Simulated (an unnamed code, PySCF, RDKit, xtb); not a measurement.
**Solving H2NO−, step by step**

Only the formula H2NO− is given (charge -1). Aim: find the structure of lowest free energy at 298.15 K, then its properties.

The funnel: GFN2-xTB relaxations, single points with a density functional, relaxations at B3LYP-D4/def2-TZVPD, harmonic vibrations, and a last energy at a higher level. All values are calculated.

4 further runs of the same task are left out: 4 set aside as unsound or not needed.

### 1 Candidates

All bonding patterns within simple valence rules are listed by program: one Lewis structure each, at most two rings and one unusual centre or charged pair. O–O, O–halogen and N–halogen bonds and N–N–N chains are not drawn. That gives 2 candidates.

```
label  SMILES     spin
 c272   N[O-]  singlet
 c546  [NH-]O  singlet
```

Candidates are built by distance geometry, with a force field where one applies, in up to four conformers (letters a to d). 16 starts with atoms placed at random are added, to find patterns that the rules miss.

### 2 Cheap relaxation of all starts

All 18 starts are relaxed the same way. One of them, c272a (enumerated, embedded by distance geometry and MMFF94), in full:

Input file start.xyz:

```xyz
4
c272a
N     -1.184557     0.196022     0.110663
O     -0.369053     0.243669     1.301711
H     -1.999964    -0.402570     0.476222
H     -1.550886     1.136174     0.128492
```

The run is started by

```console
$ xtb start.xyz --gfn 2 --opt --chrg -1
```

What it wrote (excerpt; [...] marks lines left out):

```text
* xtb version 6.7.1
[...]
          :  # basis functions                  10          :
[...]
          :  # electrons                        14          :
[...]
          :  Hamiltonian                  GFN2-xTB          :
[...]
          :  net charge                         -1          :
          :  unpaired electrons                  0          :
[...]
   *** convergence criteria satisfied after 9 iterations ***
[...]
   *** GEOMETRY OPTIMIZATION CONVERGED AFTER 6 ITERATIONS ***
[...]
   *** convergence criteria satisfied after 3 iterations ***
[...]
         ::                     SUMMARY                     ::
         :::::::::::::::::::::::::::::::::::::::::::::::::::::
         :: total energy              -8.078636550711 Eh    ::
         :: gradient norm              0.000371130838 Eh/a0 ::
         :: HOMO-LUMO gap              8.228186060354 eV    ::
         ::.................................................::
         :: SCC energy                -8.110346416506 Eh    ::
         :: -> isotropic ES            0.245833140849 Eh    ::
         :: -> anisotropic ES         -0.010213143158 Eh    ::
         :: -> anisotropic XC          0.000404869231 Eh    ::
         :: -> dispersion             -0.000904622557 Eh    ::
         :: repulsion energy           0.031709865796 Eh    ::
         :: add. restraining           0.000000000000 Eh    ::
         :: total charge              -1.000000000000 e     ::
         :::::::::::::::::::::::::::::::::::::::::::::::::::::
[...]
         7        2.0000           -0.0377377              -1.0269 (HOMO)
         8                          0.2646426               7.2013 (LUMO)
[...]
     #   Z          covCN         q      C6AA      α(0)
     1   7          2.625    -0.265    26.868     7.698
     2   8          0.909    -0.810    31.848     7.568
     3   1          0.858     0.037     2.503     2.478
     4   1          0.858     0.037     2.500     2.477
[...]
     #   Z sym  total        # sym  WBO       # sym  WBO       # sym  WBO
 ---------------------------------------------------------------------------
     1   7      2.967 --     2      1.007     4      0.980     3      0.980
     2   8      1.042 --     1      1.007
     3   1      0.999 --     1      0.980
     4   1      0.999 --     1      0.980
 ---------------------------------------------------------------------------
[...]
molecular dipole:
                 x           y           z       tot (Debye)
 q only:        0.844      -0.385      -2.053
   full:        0.388      -0.246      -1.983       5.173
molecular quadrupole (traceless):
[...]
          | TOTAL ENERGY               -8.078636550711 Eh   |
          | GRADIENT NORM               0.000371130838 Eh/α |
          | HOMO-LUMO GAP               8.228186060354 eV   |
           -------------------------------------------------
[...]
```

### 3 What the search left

18 of the 18 relaxations converged; 12 ended on a minimum already found. 6 distinct structures remain:

```
label             start   SMILES after     spin  energy (kcal/mol)        note
 c118  random and drawn          N[O-]  singlet                0.0            
c546a  drawn and random         [NH-]O  singlet               18.3            
 c089  random and drawn         [NH-]O  singlet               18.3            
 c293            random         [NH-]O  singlet               18.4            
 c562            random  [H][H].[N-]=O  singlet               52.5  fell apart
 c563            random    [NH].[OH] ‡  singlet               74.4  fell apart
```

‡ marks the bonded skeleton alone, with all bonds drawn single: no Lewis structure was assigned that passes a check against the bond lengths.

### 4 Second filter: single points

A choice of the minima (the low ones first, few conformers of a pattern, up to a cap) and the lowest that fell apart get a single point at r2SCAN-D4/def2-SVPD on the tight-binding geometry, and one at HF/STO-3G for comparison. The lowest singlets are also tried as triplets at the same geometry (label ending in t). Within 40 kcal/mol but not screened, among others: c293. The first, c118:

Input file input.yaml:

```yaml
crystal:
  periodic: [false, false, false]
  atoms:
    - {symbol: N, position_ang: [-0.694936, -1.206102, -0.360623]}
    - {symbol: O, position_ang: [0.499016, -0.624506, -0.874865]}
    - {symbol: H, position_ang: [-1.438906, -0.490297, -0.487728]}
    - {symbol: H, position_ang: [-0.570994, -1.244955, 0.671216]}
basis:
  gaussian: {orbitals: def2-SVPD}
total_charge: -1
hamiltonian: {xc: r2scan, dispersion: d4}
scf: {lower_state_search: off}
```

The run is started by

```console
$ dft run input.yaml --threads 1 --pin off --max-ram 2610MiB --events-out events.jsonl --progress --plain --runs-dir runs
```

What it wrote:

```text
Warning: RAYON_NUM_THREADS=1 ignored (pool sized by the plan → 1); use --threads N
Functional definition: r2SCAN
  name "r2SCAN"
  parameter k0 = 0.174
  parameter k1 = 0.065
  parameter a1 = 4.9479
  exchange = r2scan_x(k0 = k0, k1 = k1, a1 = a1)
  correlation = r2scan_c
these checks for a lower state are left out or cut short: stability, starts, cluster_reference, orbital_swaps, neighbouring_geometries, increment
488 factors; their error is unknown
mean field evaluation 1: about -3562.3686 eV, gradient 1.5e1 eV
mean field evaluation 2: about -3562.5266 eV, gradient 1.2e1 eV
mean field evaluation 4: about -3562.7998 eV, gradient 7.7e-1 eV
mean field evaluation 8: about -3562.7754 eV, gradient 4.7e-2 eV
mean field -3562.77545054 eV, -130.9295828715 hartree, gradient 2.1e-6 eV, S^2 0.000000; 0 other end points of the search recorded, 0 dependent functions left out
reference -3562.77545934 eV, -130.9295831946 hartree; 9, 9 occupied and 50, 50 virtual orbitals, 488 factors
Total energy: -3562.78294235 eV, -130.9298581904 hartree
Checks for a lower state left out: stability, starts, cluster_reference, orbital_swaps, neighbouring_geometries, increment
```

It took 0.78 s on 1 thread of Arm Neoverse V2, shared host.

Relative energies in kcal/mol, each column from its lowest structure that stays in one piece:

```
label         SMILES     spin  GFN2-xTB  HF/STO-3G  r2SCAN-D4/def2-SVPD
 c118          N[O-]  singlet       0.0        5.9                  0.0
 c089         [NH-]O  singlet      18.3        0.0                 17.0
c546a         [NH-]O  singlet      18.3        2.2                 19.4
 c562  [H][H].[N-]=O  singlet      52.5       31.6                 49.4
c118t          N[O-]  triplet         –          –                 59.0
c089t         [NH-]O  triplet         –          –                 67.4
```

### 5 Relaxing the best candidates

3 candidates are relaxed at B3LYP-D4/def2-TZVPD (chosen among the lowest in one piece). The first, c118:

Input file input.yaml:

```yaml
crystal:
  periodic: [false, false, false]
  atoms:
    - {symbol: "N", position_ang: [-0.694936, -1.206102, -0.360623]}
    - {symbol: O, position_ang: [0.499016, -0.624506, -0.874865]}
    - {symbol: H, position_ang: [-1.438906, -0.490297, -0.487728]}
    - {symbol: H, position_ang: [-0.570994, -1.244955, 0.671216]}
basis:
  gaussian:
    orbitals: def2-TZVPD
total_charge: -1
hamiltonian:
  xc: {name: B3LYP}
  dispersion: d4
scf:
  lower_state_search: off
relax:
  f_tol: 0.003
```

The run is started by

```console
$ dft run input.yaml --threads 1 --pin off --max-ram 2610MiB --events-out events.jsonl --progress --plain --runs-dir runs
```

What it wrote (excerpt; [...] marks lines left out):

```text
Warning: RAYON_NUM_THREADS=1 ignored (pool sized by the plan → 1); use --threads N
[...]
Functional definition: B3LYP
  name "B3LYP"
[...]
465 factors; their error is unknown
[...]
mean field -3568.94194598 eV, -131.1561973991 hartree, gradient 5.1e-6 eV, S^2 0.000000; 0 other end points of the search recorded, 0 dependent functions left out
[...]
reference -3568.94214786 eV, -131.1562048181 hartree; 9, 9 occupied and 86, 86 virtual orbitals, 465 factors
relax step   1: F+E_penalty+E_count = -3568.99311046 eV  Δ(F+E_penalty+E_count) = +0.000e0 eV  max|allowed force component| = 3.652e-1 eV/Å  Δτ_max = 0.0000 Å  (15 SCF iters, accepted)
[...]
relax step   5: F+E_penalty+E_count = -3569.00277444 eV  Δ(F+E_penalty+E_count) = -2.835e-5 eV  max|allowed force component| = 8.733e-3 eV/Å  Δτ_max = 0.0015 Å  (24 SCF iters, accepted)
[...]
relax step   6: F+E_penalty+E_count = -3569.00277684 eV  Δ(F+E_penalty+E_count) = -2.400e-6 eV  max|allowed force component| = 1.391e-3 eV/Å  Δτ_max = 0.0003 Å  (24 SCF iters, accepted)
Total energy: -3569.00297747 eV, -131.1584402648 hartree
Atom 0 at    -0.692296    -1.203478    -0.360763 Å, force     0.000547    -0.000452    -0.000702 eV/Å
Atom 1 at     0.513465    -0.623170    -0.885182 Å, force     0.000783     0.000102    -0.000521 eV/Å
Atom 2 at    -1.439040    -0.499329    -0.471716 Å, force    -0.001247     0.000683    -0.000168 eV/Å
Atom 3 at    -0.587949    -1.239883     0.665661 Å, force    -0.000083    -0.000333     0.001391 eV/Å
Dipole moment:    -0.513448     0.019379     0.396827 e Å
Checks for a lower state left out: stability, starts, cluster_reference, orbital_swaps, neighbouring_geometries, increment
```

Run time: 5.7 s. Hardware: 1 thread of Arm Neoverse V2, shared host.

Energy change by step (eV): 0.0000, -0.0089, -0.0096, -0.0096, -0.0097, -0.0097.

After the run. Bond lengths: N1–O2 1.437 Å, N1–H3 1.032 Å, N1–H4 1.032 Å. Angles: O2–N1–H3 107.0°, O2–N1–H4 107.0°, H3–N1–H4 101.8°.

### 6 Ranking at B3LYP-D4/def2-TZVPD

```
label     spin  r2SCAN-D4/def2-SVPD (kcal/mol)  B3LYP-D4/def2-TZVPD, relaxed (kcal/mol)   time                  note
 c118  singlet                             0.0                                      0.0  5.7 s                      
c546a  singlet                            19.4                                     13.7   13 s  same minimum as c089
 c089  singlet                            17.0                                     13.7  6.6 s
```

c118: Bond lengths: N1–O2 1.437 Å, N1–H3 1.032 Å, N1–H4 1.032 Å. Angles: O2–N1–H3 107.0°, O2–N1–H4 107.0°, H3–N1–H4 101.8°.

c546a: Bond lengths: N1–O2 1.553 Å, N1–H3 1.031 Å, O2–H4 0.961 Å. Angles: N1–O2–H4 100.9°, O2–N1–H3 99.0°.

c089: Bond lengths: N1–O2 1.553 Å, N1–H3 1.031 Å, O2–H4 0.961 Å. Angles: N1–O2–H4 100.9°, O2–N1–H3 99.0°.

### 7 Harmonic analysis of the finalists

The lowest few in one piece go on as finalists. Harmonic vibrations at B3LYP-D4/def2-TZVPD test each finalist and give the zero-point energy and the thermal terms. The first, c118:

Input file input.yaml:

```yaml
crystal:
  periodic: [false, false, false]
  atoms:
    - {symbol: N, position_ang: [-0.692296, -1.203478, -0.360763]}
    - {symbol: O, position_ang: [0.513465, -0.623170, -0.885182]}
    - {symbol: H, position_ang: [-1.439040, -0.499329, -0.471716]}
    - {symbol: H, position_ang: [-0.587949, -1.239883, 0.665661]}
basis:
  gaussian:
    orbitals: def2-TZVPD
total_charge: -1
hamiltonian:
  xc: {name: B3LYP}
  dispersion: d4
scf:
  lower_state_search: "off"
phonons: {}
```

The run is started by

```console
$ dft run input.yaml --threads 1 --pin off --max-ram 2610MiB --events-out events.jsonl --progress --plain --runs-dir runs
```

What it wrote (excerpt; [...] marks lines left out):

```text
Warning: RAYON_NUM_THREADS=1 ignored (pool sized by the plan → 1); use --threads N
[... 2 set-up lines as earlier in the session ...]
[...]
465 factors; their error is unknown
[...]
mean field -3568.95171486 eV, -131.1565563986 hartree, gradient 3.5e-6 eV, S^2 0.000000; 0 other end points of the search recorded, 0 dependent functions left out
[...]
reference -3568.95191546 eV, -131.1565637707 hartree; 9, 9 occupied and 86, 86 virtual orbitals, 465 factors
[...]
465 factors; their error is unknown
mean field -3568.95159336 eV, -131.1565519337 hartree, gradient 2.4e-6 eV, S^2 0.000000; 0 other end points of the search recorded, 0 dependent functions left out
[...]
reference -3568.95179424 eV, -131.1565593159 hartree; 9, 9 occupied and 86, 86 virtual orbitals, 465 factors
[...]
465 factors; their error is unknown
[...]
465 factors; their error is unknown
mean field -3568.95169840 eV, -131.1565557938 hartree, gradient 2.2e-6 eV, S^2 0.000000; 0 other end points of the search recorded, 0 dependent functions left out
[...]
reference -3568.95189901 eV, -131.1565631662 hartree; 9, 9 occupied and 86, 86 virtual orbitals, 465 factors
Total energy: -3569.00297744 eV, -131.1584402637 hartree
Atom 0 at    -0.692296    -1.203478    -0.360763 Å, force     0.000546    -0.000445    -0.000698 eV/Å
Atom 1 at     0.513465    -0.623170    -0.885182 Å, force     0.000781     0.000100    -0.000519 eV/Å
Atom 2 at    -1.439040    -0.499329    -0.471716 Å, force    -0.001242     0.000676    -0.000165 eV/Å
Atom 3 at    -0.587949    -1.239883     0.665661 Å, force    -0.000084    -0.000331     0.001382 eV/Å
Dipole moment:    -0.513448     0.019379     0.396827 e Å
Vibrations: 839.23 1137.67 1207.52 1581.42 3115.25 3176.81 cm⁻¹, zero-point energy 0.685503 eV
Checks for a lower state left out: stability, starts, cluster_reference, orbital_swaps, neighbouring_geometries, increment
```

Run time: 12 s. Hardware: 1 thread of Arm Neoverse V2, shared host.

### 8 Thermal terms of the finalists

At 298.15 K and 1 atm, ideal gas, rigid rotor and harmonic oscillator:

```
label  SMILES     spin  point group  lowest mode (cm⁻¹)  zero-point (kcal/mol)  G − E (kcal/mol)
 c118   N[O-]  singlet           Cs                 839                   15.8               2.0
 c089  [NH-]O  singlet           C1                 428                   15.1               0.7
```

Chiral structures get −RT ln 2 for their mirror image.

### 9 Last filter: a higher level

Each finalist gets a single point at CCSD(T)/def2-TZVPPD.

c118, CCSD(T)/def2-TZVPPD:

Input file input.yaml:

```yaml
crystal:
  periodic: [false, false, false]
  atoms:
    - {symbol: "N", position_ang: [-0.692296, -1.203478, -0.360763]}
    - {symbol: O, position_ang: [0.513465, -0.623170, -0.885182]}
    - {symbol: H, position_ang: [-1.439040, -0.499329, -0.471716]}
    - {symbol: H, position_ang: [-0.587949, -1.239883, 0.665661]}
basis:
  gaussian:
    orbitals: def2-TZVPPD.json
total_charge: -1
correlation:
  method: ccsd_t
  frozen_orbitals: {"N": 1, O: 1, H: 0}
```

The basis set def2-TZVPPD is read from a file made from the Basis Set Exchange's data (not shown).

The run is started by

```console
$ dft run input.yaml --threads 1 --pin off --max-ram 2610MiB --events-out events.jsonl --progress --plain --runs-dir runs
```

What it wrote (excerpt; [...] marks lines left out):

```text
Warning: RAYON_NUM_THREADS=1 ignored (pool sized by the plan → 1); use --threads N
Functional definition: HF
  name "HF"
[...]
665 factors; integrals over basis functions are off by at most 7.3e-4 eV
[...]
mean field -3548.55569507 eV, -130.4070164964 hartree, gradient 2.9e-6 eV, S^2 0.000000; 0 other end points of the search recorded, 0 dependent functions left out
2 core orbitals not correlated: weight in the atoms' cores, before any rotation towards them, 1.000 or more for the frozen orbitals, at most 0.000 for the correlated occupied ones
reference -3548.55569507 eV, -130.4070164964 hartree; 7, 7 occupied and 102, 102 virtual orbitals, 665 factors
second order -13.19744402 eV of doubles, -0.00000000 eV of singles
cycle   1  -12.89703400 eV  change    3.0e-1 eV  update   1.0e-1
[...]
cycle  15  -13.34626991 eV  change   -1.5e-5 eV  update   5.0e-6
perturbative correction -0.56978631 eV, -0.0209392608 hartree
Total energy: -3562.47175129 eV, -130.9184221299 hartree
```

It took 3.9 s on 1 thread of Arm Neoverse V2, shared host; peak memory 0.36 GiB.

### 10 c089 at CCSD(T)/def2-TZVPPD

Input file input.yaml:

```yaml
crystal:
  periodic: [false, false, false]
  atoms:
    - {symbol: "N", position_ang: [-0.514462, 0.138405, -1.587371]}
    - {symbol: O, position_ang: [0.546631, -0.023881, -0.465501]}
    - {symbol: H, position_ang: [-0.995826, 0.978264, -1.233933]}
    - {symbol: H, position_ang: [0.151686, -0.725367, 0.058685]}
basis:
  gaussian:
    orbitals: def2-TZVPPD.json
total_charge: -1
correlation:
  method: ccsd_t
  frozen_orbitals: {"N": 1, O: 1, H: 0}
```

The basis set def2-TZVPPD is read from a file made from the Basis Set Exchange's data (not shown).

The run is started by

```console
$ dft run input.yaml --threads 1 --pin off --max-ram 2610MiB --events-out events.jsonl --progress --plain --runs-dir runs
```

What it wrote (excerpt; [...] marks lines left out):

```text
Warning: RAYON_NUM_THREADS=1 ignored (pool sized by the plan → 1); use --threads N
[... 2 set-up lines as earlier in the session ...]
[...]
666 factors; integrals over basis functions are off by at most 7.0e-4 eV
[...]
mean field -3547.98463285 eV, -130.3860303470 hartree, gradient 1.2e-6 eV, S^2 0.000000; 0 other end points of the search recorded, 0 dependent functions left out
2 core orbitals not correlated: weight in the atoms' cores, before any rotation towards them, 1.000 or more for the frozen orbitals, at most 0.000 for the correlated occupied ones
reference -3547.98463285 eV, -130.3860303470 hartree; 7, 7 occupied and 102, 102 virtual orbitals, 666 factors
second order -13.19312527 eV of doubles, -0.00000000 eV of singles
cycle   1  -12.91749962 eV  change    2.8e-1 eV  update   9.6e-2
[...]
cycle  13  -13.37530374 eV  change    1.2e-5 eV  update   1.6e-5
perturbative correction -0.58733425 eV, -0.0215841355 hartree
Total energy: -3561.94727084 eV, -130.8991478287 hartree
```

Wall time 7.2 s (1 thread of Arm Neoverse V2, shared host); peak memory 0.45 GiB.

### 11 Free energies and the winner

Energies in kcal/mol from c118; G adds the thermal terms to the CCSD(T)/def2-TZVPPD energy. The columns left of the relaxed level are at the tight-binding geometries.

```
label  SMILES     spin  GFN2-xTB  HF/STO-3G  r2SCAN-D4/def2-SVPD  B3LYP-D4/def2-TZVPD  HF/def2-TZVPPD  MP2/def2-TZVPPD  CCSD(T)/def2-TZVPPD     G  share at equilibrium     T1
 c118   N[O-]  singlet       0.0        0.0                  0.0                  0.0             0.0              0.0                  0.0   0.0               100.0 %  0.020
 c089  [NH-]O  singlet      18.3       -5.9                 17.0                 13.7            13.2             13.3                 12.1  10.8               < 0.1 %  0.019
```

Lowest found: c118, `N[O-]`, a singlet of point group Cs. Bond lengths: N1–O2 1.437 Å, N1–H3 1.032 Å, N1–H4 1.032 Å. Angles: O2–N1–H3 107.0°, O2–N1–H4 107.0°, H3–N1–H4 101.8°.

```xyz
4

N    -0.6923   -1.2035   -0.3608
O     0.5135   -0.6232   -0.8852
H    -1.4390   -0.4993   -0.4717
H    -0.5879   -1.2399    0.6657
```

### 12 Density, orbitals and dipole (PBE0/def2-TZVPD)

Input file input.yaml:

```yaml
basis:
  gaussian:
    orbitals: def2-TZVPD
crystal:
  periodic: [false, false, false]
  atoms:
    - {symbol: "N", position_ang: [-0.692296, -1.203478, -0.360763]}
    - {symbol: O, position_ang: [0.513465, -0.623170, -0.885182]}
    - {symbol: H, position_ang: [-1.439040, -0.499329, -0.471716]}
    - {symbol: H, position_ang: [-0.587949, -1.239883, 0.665661]}
total_charge: -1
hamiltonian:
  xc: pbe0
output:
  forces: true
  orbitals: {seedname: orbitals}
```

The run is started by

```console
$ dft run input.yaml --threads 1 --pin off --max-ram 2610MiB --events-out events.jsonl --progress --plain --runs-dir runs
```

What it wrote (excerpt; [...] marks lines left out):

```text
Warning: RAYON_NUM_THREADS=1 ignored (pool sized by the plan → 1); use --threads N
Functional definition: PBE0
  name "PBE0"
[...]
465 factors; their error is unknown
[...]
mean field -3564.77383341 eV, -131.0030220872 hartree, gradient 3.1e-5 eV, S^2 0.000000; 0 other end points of the search recorded, 0 dependent functions left out
[...]
reference -3564.77385916 eV, -131.0030230337 hartree; 9, 9 occupied and 86, 86 virtual orbitals, 465 factors
Total energy: -3564.77385916 eV, -131.0030230337 hartree
Atom 0 at    -0.692296    -1.203478    -0.360763 Å, force     0.386742     0.215083    -0.149354 eV/Å
Atom 1 at     0.513465    -0.623170    -0.885182 Å, force    -0.472275    -0.206027     0.219255 eV/Å
Atom 2 at    -1.439040    -0.499329    -0.471716 Å, force     0.081515    -0.038245     0.016833 eV/Å
Atom 3 at    -0.587949    -1.239883     0.665661 Å, force     0.004018     0.029188    -0.086733 eV/Å
Dipole moment:    -0.512103     0.023554     0.398539 e Å
```

Wall time 1.2 s (1 thread of Arm Neoverse V2, shared host).

(Continued in part 2 of 2.)
